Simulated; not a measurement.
Two isomers of C2H5F2NO: A = `NC(F)OCF`, B = `COC(N)(F)F`.

Computed with an electronic-structure code on PBE0-D4/def2-TZVP structures; ΔE is electronic, products minus reactants. CCSD(T)/CBS adds triple-zeta CCSD(T) − MP2 to the extrapolated MP2 energy (def2 sets, frozen cores). Functionals use def2-TZVPP. B3LYP here is the variant with VWN-RPA as its local correlation; programs differ in this. Each species was taken in one conformer, which may not be the lowest.

A:

Z-matrix (Å, degrees):
```
C
F 1 1.407
O 1 1.384 2 107.5
N 1 1.395 2 112.9 3 118.6
H 1 1.094 2 104.9 3 -119.8
C 3 1.379 1 115.3 2 -63.8
H 4 1.012 1 111.3 2 -64.1
H 4 1.009 1 111.8 2 60.1
F 6 1.376 3 110.4 1 -72.8
H 6 1.090 3 106.7 1 169.7
H 6 1.093 3 112.0 1 46.7
```

B:

```xyz
11

C     1.1849   -0.9130   -0.6924
O     0.2815   -0.5270    0.3373
C    -0.5150    0.5428    0.0634
N    -1.3806    0.8696    1.1196
F     0.2524    1.6248   -0.2271
F    -1.2528    0.2932   -1.0491
H     1.7308   -1.7702   -0.3038
H     1.8842   -0.1064   -0.9202
H     0.6454   -1.2018   -1.5965
H    -1.9865    0.0858    1.3236
H    -0.8444    1.1021    1.9451
```

Question: Which isomer does CCSD(T)/CBS put lower? Give the gap. (Estimate.)

Answer: The calculation gave: B, by 5.8 kcal/mol.

Question: Give E(B) − E(A) in kcal/mol with B3LYP, B3LYP-D4, B2PLYP, MP2/def2-TZVPP, CCSD(T)/def2-TZVPP, PBE-D4, HF/def2-TZVPP. (Best estimate.)

Answer: The calculation gave: B3LYP -4.6, B3LYP-D4 -4.9, B2PLYP -5.1, MP2/def2-TZVPP -6.0, CCSD(T)/def2-TZVPP -6.1, PBE-D4 -4.8, HF/def2-TZVPP -6.7. None reverses the order clearly.

Largest T1 diagnostic: 0.012.

From PBE to PBE0 (25 % exact exchange), in def2-TZVPP and without D4, E(B) − E(A) moves by −1.2 kcal/mol.

Wall times of runs on species here (11 atoms): PBE-D4/def2-TZVPP single point (2 runs), 1.9 to 2.7 s each; PBE0-D4/def2-TZVPP single point (2 runs), 2.3 to 2.9 s each; B3LYP-D4/def2-TZVPP single point (2 runs), 3.3 to 4.3 s each; PBE0-D4/def2-TZVP relaxation (2 runs), 20 to 26 s each; PBE0-D4/def2-TZVP vibrational analysis, 2.1 min; CCSD(T)/def2-TZVPP single point (2 runs), 2.9 min each. They ran on 4 threads of Intel Xeon Platinum 8259CL or Intel Xeon Platinum 8488C. The hosts were shared, and the program was a development build.
